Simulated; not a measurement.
Cost and result for the atomization energy of C₃H₅FOS, SMILES `C=C(O)SCF` (11 atoms, 10 bonds).

```xyz
11

C    -0.7757    1.8581   -0.6423
C    -0.6313    0.5743   -0.3306
O    -1.4883   -0.0619    0.4982
S     0.6603   -0.3927   -1.0470
C     1.2588   -1.2403    0.4083
F     0.4191   -2.2749    0.7954
H    -0.0310    2.3631   -1.2383
H    -1.6430    2.4068   -0.2978
H    -1.3444   -1.0140    0.4529
H     1.3460   -0.5512    1.2491
H     2.2296   -1.6672    0.1521
```

The species carries charge 0 and has multiplicity 1. All single points use the PBE0-D4/def2-TZVP geometry. It is one conformer, not always the lowest. Program: an electronic-structure code. All runs use 4 threads of an Intel Xeon Platinum 8488C on a shared host. Times are those of one run each, without the atoms' runs, and a repeat can differ threefold. Electronic energies, without spin–orbit coupling; frozen cores. CCSD(T)/CBS adds CCSD(T) − MP2 in def2-TZVPP to the MP2 limit, and its time is that of the two runs behind it. T1 = 0.013. B3LYP takes the VWN-RPA correlation (the form of Gaussian; ORCA's B3LYP/G).

CCSD(T)/CBS is a level of theory with its own doubt, some kJ/mol a heavy atom from the limit and from the frozen cores, so smaller differences don't rank the functionals.

```
                             level  functions  wall time
   PBE-D4/def2-TZVPP (with forces)        267        2 s
                PBE0-D4/def2-TZVPP        267      2.3 s
r2SCAN-D4/def2-TZVPP (with forces)        267      2.9 s
 B3LYP-D4/def2-TZVPP (with forces)        267      3.6 s
                 B2PLYP/def2-TZVPP        267      4.5 s
                ωB97X-V/def2-TZVPP        267      5.5 s
  ωB97M-V/def2-TZVPP (with forces)        267      7.5 s
                    MP2/def2-QZVPP        505       19 s
                CCSD(T)/def2-TZVPP        267    2.3 min
                 CCSD(T)/CBS(def2)          –    2.6 min
```

Problem. What atomization energy does each give, and how far from CCSD(T)/CBS? (Estimate.)

Solution. The calculation gave: 
| level | atomization (kJ/mol) | difference from CCSD(T)/CBS | per bond |
| --- | --- | --- | --- |
| PBE-D4/def2-TZVPP (with forces) | 4470.9 | 168.4 | 16.8 |
| PBE0-D4/def2-TZVPP | 4341.8 | 39.3 | 3.9 |
| r2SCAN-D4/def2-TZVPP (with forces) | 4335.0 | 32.5 | 3.3 |
| B3LYP-D4/def2-TZVPP (with forces) | 4299.5 | -3.0 | -0.3 |
| B2PLYP/def2-TZVPP | 4254.1 | -48.4 | -4.8 |
| ωB97X-V/def2-TZVPP | 4314.6 | 12.1 | 1.2 |
| ωB97M-V/def2-TZVPP (with forces) | 4326.7 | 24.2 | 2.4 |
| MP2/def2-QZVPP | 4367.6 | 65.1 | 6.5 |
| CCSD(T)/def2-TZVPP | 4177.6 | -124.9 | -12.5 |
| CCSD(T)/CBS(def2) | 4302.5 | 0.0 | 0.0 |

In def2-TZVPP, CCSD(T) changes the Hartree–Fock value by +1195.9 kJ/mol (the triples alone add +87.9 kJ/mol) and MP2 changes it by +1312.5 kJ/mol; breaking electron pairs costs correlation energy, which Hartree–Fock lacks. The D4 term adds +38.4 kJ/mol with B3LYP and +20.0 kJ/mol with PBE0; it sums over pairs of atoms, weighted by their polarisabilities, and B3LYP, whose exchange is more repulsive, gets the larger term. From PBE to PBE0 (25 % exact exchange), in def2-TZVPP and without D4, the atomization energy moves by −125.2 kJ/mol: exact exchange takes away binding that semilocal exchange gives to molecules.
